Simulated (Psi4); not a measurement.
**AlH (SMILES [AlH]) at HF/STO-3G**

Aim: the energy change on altering one bond length of AlH at HF/STO-3G, from 2 runs. 

The calculation is run with Psi4 1.11.

1 further run of the same task is left out (set aside as unsound or not needed).

## 1. The system as given

AlH: 2 atoms, total charge 0, spin state singlet. SMILES: `[AlH]`. The coordinates come from a PBE0-D4/def2-TZVP relaxation.

Bond lengths: Al1–H2 1.665 Å.

## 2. A single-point energy at HF/STO-3G

job.py reads:

```python
import psi4

psi4.set_memory('1600 MB')
psi4.set_num_threads(1)
psi4.set_output_file('psi4.out', False)

molecule = psi4.geometry("""
0 1
Al
H 1 1.66475
units angstrom
symmetry c1
""")

psi4.set_options({
    'basis': 'STO-3G',
    'puream': True,
    'e_convergence': 1e-09,
    'd_convergence': 1e-08,
    'scf_type': 'pk',
})

result, w = psi4.energy("hf", return_wfn=True)
print(f'hf energy: {result:.10f} Eh')
```

Command:

```
$ python job.py
```

psi4.out (excerpt; [...] marks lines left out):

```text
[...]
  Running in c1 symmetry.
[...]
  Nuclear repulsion =    4.132334427817991
[...]
  Multiplicity = 1
[...]
  Nalpha       = 7
  Nbeta        = 7
[...]
    Number of basis functions: 10
[...]
   @RHF iter   1:  -239.48739921911658   -1.02209e+00   7.68599e-03 DIIS/ADIIS
[...]
   @RHF iter   7:  -239.49479409768318   -1.42109e-13   7.12440e-10 DIIS
[...]
    Orbital Energies [Eh]
    ---------------------
    Doubly Occupied:
       1A    -57.669995     2A     -4.621662     3A     -2.836151
       4A     -2.836151     5A     -2.835837     6A     -0.374320
       7A     -0.133395
[...]
  @RHF Final Energy:  -239.49479409768318
   => Energetics <=
    Nuclear Repulsion Energy =              4.1323344278179910
    One-Electron Energy =                -344.6392356257998699
    Two-Electron Energy =                 101.0121071002987208
    Total Energy =                       -239.4947940976831831
[...]
 Multipole Moments:
 ------------------------------------------------------------------------------------
     Multipole            Electronic (a.u.)      Nuclear  (a.u.)        Total (a.u.)
 ------------------------------------------------------------------------------------
 L = 1.  Multiply by 2.5417464519 to convert [e a0] to [Debye]
 Dipole X            :         -0.0000000            0.0000000           -0.0000000
 Dipole Y            :          0.0000000            0.0000000            0.0000000
 Dipole Z            :         -2.0744292            1.5600499           -0.5143793
 Magnitude           :                                                    0.5143793
[...]
```

Standard output:

```text
hf energy: -239.4947940977 Eh
```

It took 2.4 s on 1 thread of Intel Xeon Platinum 8259CL at 2.50GHz (Skylake/Cascade Lake), shared host; peak memory 0.18 GiB.

## 3. The distorted shape: energy and forces at HF/STO-3G

alh.xyz reads:

```xyz
2
AlH
Al     0.000000     0.000000    -0.857990
H      0.000000     0.000000     1.639110
```

run_ase.py reads:

```python
import numpy as np
from ase.calculators.psi4 import Psi4
from ase.io import read

a = read('alh.xyz')
calc = Psi4(atoms=a, method='hf', basis='STO-3G', memory='1600MB', num_threads=1, charge=0, multiplicity=1, label='psi4-calc', reference='rhf')
calc.psi4.set_options({'puream': True, 'e_convergence': 1e-09, 'd_convergence': 1e-08, 'scf_type': 'pk'})
a.calc = calc

forces = a.get_forces()
print(f'energy: {a.get_potential_energy():.6f} eV')
print('forces / eV A^-1')
print(np.round(forces, 5))
```

Command:

```
$ python run_ase.py
```

psi4-calc.dat (excerpt; [...] marks lines left out):

```text
[...]
  Running in c1 symmetry.
[...]
  Nuclear repulsion =    2.754917199435345
[...]
  Multiplicity = 1
[...]
  Nalpha       = 7
  Nbeta        = 7
[...]
    Number of basis functions: 10
[...]
   @RHF iter   1:  -239.30490051848867   -9.26795e-01   1.37055e-02 DIIS/ADIIS
[...]
   @RHF iter   8:  -239.36238601600593   -1.42109e-13   8.05030e-10 DIIS
[...]
    Orbital Energies [Eh]
    ---------------------
    Doubly Occupied:
       1A    -57.758714     2A     -4.705031     3A     -2.918198
       4A     -2.918198     5A     -2.918046     6A     -0.331766
       7A     -0.072334
[...]
  @RHF Final Energy:  -239.36238601600593
   => Energetics <=
    Nuclear Repulsion Energy =              2.7549171994353445
    One-Electron Energy =                -340.9900309857716820
    Two-Electron Energy =                  98.8727277703304424
    Total Energy =                       -239.3623860160058996
[...]
 Multipole Moments:
 ------------------------------------------------------------------------------------
     Multipole            Electronic (a.u.)      Nuclear  (a.u.)        Total (a.u.)
 ------------------------------------------------------------------------------------
 L = 1.  Multiply by 2.5417464519 to convert [e a0] to [Debye]
 Dipole X            :          0.0000000            0.0000000            0.0000000
 Dipole Y            :         -0.0000000            0.0000000           -0.0000000
 Dipole Z            :         -4.4551390            2.3400514           -2.1150876
 Magnitude           :                                                    2.1150876
[...]
  -Total Gradient:
     Atom            X                  Y                   Z
    ------   -----------------  -----------------  -----------------
       1       -0.000000000000    -0.000000000000    -0.090696452602
       2        0.000000000000     0.000000000000     0.090696452602
[...]
```

On the terminal:

```text
energy: -6513.382286 eV
forces / eV A^-1
[[ 0.      0.      4.6638]
 [-0.     -0.     -4.6638]]
```

Run time: 2.8 s. Hardware: 1 thread of Intel Xeon Platinum 8259CL at 2.50GHz (Skylake/Cascade Lake), shared host; peak memory 0.19 GiB.

## 4. Results

Level: HF/STO-3G.

| quantity | value |
| --- | --- |
| first shape: total energy | -239.49479 Eh |
| first shape: dipole moment | 1.31 D |
| first shape: HOMO energy | -3.63 eV |
| first shape: LUMO energy | 9.95 eV |
| first shape: HOMO–LUMO gap | 13.58 eV |
| distorted shape: total energy | -239.36239 Eh |
| distorted shape: dipole moment | 5.38 D |
| distorted shape: HOMO energy | -1.97 eV |
| distorted shape: LUMO energy | 8.44 eV |
| distorted shape: HOMO–LUMO gap | 10.41 eV |
| distorted shape: largest force on an atom | 4.664 eV/Å |
| energy change with the Al1–H2 bond stretched from 1.665 to 2.497 Å | 3.603 eV |

**Reading.** One bond (distorted shape) is far stretched, which a spin-restricted single reference describes badly; a broken-symmetry solution may lie lower. With the Al1–H2 bond stretched from 1.665 to 2.497 Å the energy rises by 3.60 eV (348 kJ/mol). The first shape isn't relaxed at this level, so the change isn't measured from a minimum. A restricted reference can't describe the breaking bond well at this length. The minimal basis adds a large error of its own.
